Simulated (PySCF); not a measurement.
# BCl (SMILES [B]Cl) at HF/3-21G

Aim: the vertical ionisation energy of BCl at HF/3-21G, from 2 runs. The job is set up through a Python script.

Program for the calculation: PySCF 2.14.0.

2 further runs of the same task are left out: 2 set aside as unsound or not needed.

### Step 1. The molecule

The species is BCl (2 atoms), meant as a singlet with charge 0. SMILES: `[B]Cl`. The coordinates come from a GFN2-xTB relaxation.

Bond lengths: B1–Cl2 1.579 Å.

### Step 2. A single-point energy at HF/3-21G

start.xyz

```xyz
2
BCl
B      0.000000     0.000000     0.000000
Cl     0.000000     0.000000     1.578530
```

job.py

```python
from pyscf import gto

mol = gto.M(
    atom='start.xyz',
    spin=0,
    verbose=4,
    max_memory=1860,
    basis='3-21g',
)

mf = mol.RHF()
mf.conv_tol = 1e-10
mf.kernel()
if not mf.converged:
    mf = mf.newton().run(mf.mo_coeff, mf.mo_occ)

e_final = mf.e_tot
print('E(%s) = %.9f' % ('HF', e_final))
```

On the command line:

```bash
OMP_NUM_THREADS=1 python job.py
```

The log of the run:

```text
PySCF version 2.14.0

[INPUT] num. atoms = 2
[INPUT] num. electrons = 22
[INPUT] charge = 0
[INPUT] spin (= nelec alpha-beta = 2S) = 0
[INPUT] symmetry False subgroup None
[INPUT] Mole.unit = angstrom
[INPUT] Symbol           X                Y                Z      unit          X                Y                Z       unit  Magmom
[INPUT]  1 B      0.000000000000   0.000000000000   0.000000000000 AA    0.000000000000   0.000000000000   0.000000000000 Bohr   0.0
[INPUT]  2 Cl     0.000000000000   0.000000000000   1.578530000000 AA    0.000000000000   0.000000000000   2.982989379410 Bohr   0.0

nuclear repulsion = 28.4949053411719
number of shells = 12
number of NR pGTOs = 42
number of NR cGTOs = 22
basis = 3-21g
ecp = {}

******** <class 'pyscf.scf.hf.RHF'> ********
method = RHF
initial guess = minao
damping factor = 0
level_shift factor = 0
DIIS = <class 'pyscf.scf.diis.CDIIS'>
diis_start_cycle = 1
diis_space = 8
diis_damp = 0
SCF conv_tol = 1e-10
SCF conv_tol_grad = None
SCF max_cycles = 50
direct_scf = True
direct_scf_tol = 1e-13
Set gradient conv threshold to 1e-05
Initial guess from minao.
init E= -481.781051879815
  HOMO = -0.229674611899798  LUMO = 0.061652711027942  gap/eV = 7.92742
cycle= 1 E= -481.735499693923  delta_E= 0.0456  |g|= 0.207  |ddm|= 1.73
  HOMO = -0.39998365031695  LUMO = 0.0624996058916521  gap/eV = 12.58481
cycle= 2 E= -481.752043353123  delta_E= -0.0165  |g|= 0.072  |ddm|= 0.43
  HOMO = -0.370084727596438  LUMO = 0.0882580794067314  gap/eV = 12.47214
cycle= 3 E= -481.753823895012  delta_E= -0.00178  |g|= 0.0194  |ddm|= 0.115
  HOMO = -0.36891927006554  LUMO = 0.090432239306456  gap/eV = 12.49959
cycle= 4 E= -481.754013657114  delta_E= -0.00019  |g|= 0.00415  |ddm|= 0.0445
  HOMO = -0.370158255011179  LUMO = 0.0892951214808791  gap/eV = 12.50236
cycle= 5 E= -481.754027596327  delta_E= -1.39e-05  |g|= 0.000839  |ddm|= 0.0162
  HOMO = -0.370030571101007  LUMO = 0.0894001963149207  gap/eV = 12.50175
cycle= 6 E= -481.754028249166  delta_E= -6.53e-07  |g|= 0.000194  |ddm|= 0.00462
  HOMO = -0.370037925039501  LUMO = 0.0894065190273828  gap/eV = 12.50212
cycle= 7 E= -481.754028276686  delta_E= -2.75e-08  |g|= 2.14e-05  |ddm|= 0.000904
  HOMO = -0.370040493929999  LUMO = 0.0894018979782866  gap/eV = 12.50206
cycle= 8 E= -481.754028276995  delta_E= -3.08e-10  |g|= 1.82e-06  |ddm|= 6.42e-05
  HOMO = -0.370040534585663  LUMO = 0.0894019231889183  gap/eV = 12.50207
cycle= 9 E= -481.754028276997  delta_E= -1.99e-12  |g|= 1.55e-07  |ddm|= 4.3e-06
  HOMO = -0.370040510946546  LUMO = 0.0894019056066545  gap/eV = 12.50206
Extra cycle  E= -481.754028276996  delta_E= 2.84e-13  |g|= 4.36e-08  |ddm|= 5.78e-07
converged SCF energy = -481.754028276996
E(HF) = -481.754028277
```

It took 0.91 s on 1 thread of Arm Neoverse V1, shared host; peak memory 0.12 GiB.

### Step 3. The doublet cation, same level

input.py

```python
from pyscf import gto, scf

molecule = gto.Mole()
molecule.atom = '''
B      0.000000     0.000000     0.000000
Cl     0.000000     0.000000     2.982989
'''
molecule.verbose = 3
molecule.max_memory = 1860
molecule.unit = 'bohr'
molecule.charge = 1
molecule.spin = 1
molecule.basis = '3-21g'
molecule.build()

mf = scf.UHF(molecule)
mf.conv_tol = 1e-10
mf.kernel()
if not mf.converged:
    mf = mf.newton().run(mf.mo_coeff, mf.mo_occ)

e_final = mf.e_tot
print('Final energy', e_final)
```

On the command line:

```bash
OMP_NUM_THREADS=1 python input.py
```

The log of the run:

```text
converged SCF energy = -481.427882780665  <S^2> = 0.76719419  2S+1 = 2.0171209
Final energy -481.4278827806654
```

It took 0.76 s on 1 thread of Arm Neoverse V1, shared host; peak memory 0.099 GiB.

### Step 4. Summary of results

Level: HF/3-21G.

| quantity | value |
| --- | --- |
| singlet BCl: total energy | -481.75403 Eh |
| singlet BCl: dipole moment | 1.22 D |
| singlet BCl: HOMO energy | -10.07 eV |
| singlet BCl: LUMO energy | 2.43 eV |
| singlet BCl: HOMO–LUMO gap | 12.50 eV |
| doublet cation: total energy | -481.42788 Eh |
| doublet cation: HOMO energy (highest over α and β) | -22.05 eV |
| doublet cation: LUMO energy (lowest over α and β) | -7.74 eV |
| doublet cation: ⟨S²⟩ | 0.767 |
| vertical ionisation energy (to the doublet cation) | 8.875 eV |

**Reading.** Removing an electron at fixed nuclei costs 8.87 eV (205 kcal/mol). −ε(HOMO) before ionisation, 10.07 eV, is 1.19 eV above this ionisation energy.
